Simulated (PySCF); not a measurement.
Where does methoxyacetonitrile take a proton?

System: methoxyacetonitrile, `COCC#N` (C3H5NO). Numbering: `[CH3:1][O:2][CH2:3][C:4]#[N:5]`

These are calculated values, ωB97X-D3(BJ)/def2-TZVP in PySCF (grid level 2) at geometries from PBE0-D3(BJ)/def2-SVP. Zero-point and thermal terms (298.15 K, 1 bar) come from unscaled PBE0-D3(BJ)/def2-SVP harmonic frequencies, with soft modes damped to free rotors in the entropy.

| site | product | PA / kJ/mol | GB / kJ/mol | gas share | above best in acetonitrile / kJ/mol | above best in water / kJ/mol |
| --- | --- | --- | --- | --- | --- | --- |
| N5 (nitrile nitrogen) | `COCC#[NH+]` | 784 | 754 | > 99.9 % | 0.0 | 0.0 |
| O2 (ether oxygen) | `C[OH+]CC#N` | 733 | 703 | < 0.1 % | 5.6 | 4.5 |

PA is −ΔH and GB is −ΔG of B + H⁺ → BH⁺ in the gas phase. Shares are Boltzmann weights among the listed products; an error of 10 kJ/mol changes a ratio about 56-fold. Sites whose products fell apart, merged with another or lost in a GFN2-xTB screen aren't listed. Values in solvent are IEF-PCM free energies relative to the most favourable product.

Among these, N5 (nitrile nitrogen) wins by 51 kJ/mol in gas-phase free energy over O2.

In acetonitrile the product from N5 is solvated 235 kJ/mol more strongly than the parent (electrostatics only).

In water the product from N5 is solvated 239 kJ/mol more strongly than the parent (electrostatics only).

Proton affinity (−ΔH), Gas-phase basicity (−ΔG): the gap is larger than usual, and may come from another state, site, conformer or species, from the functional or basis, or from an outlying measurement.

Measured values (NIST Chemistry WebBook, evaluated or the median of agreeing entries): proton affinity (−ΔH) 758 kJ/mol (computed 784, difference 26); gas-phase basicity (−ΔG) 727 kJ/mol (computed 754, difference 26). These are compared with the most favourable site that keeps the skeleton.

Differences come from unrounded values, so a last digit can differ from that of the printed terms.

Time and hardware: the PySCF run behind this (10 atoms in its input) needed 9.7 min of wall time on one thread of Intel Xeon Platinum 8488C, with a peak memory of 0.73 GiB. The host was shared with other jobs.
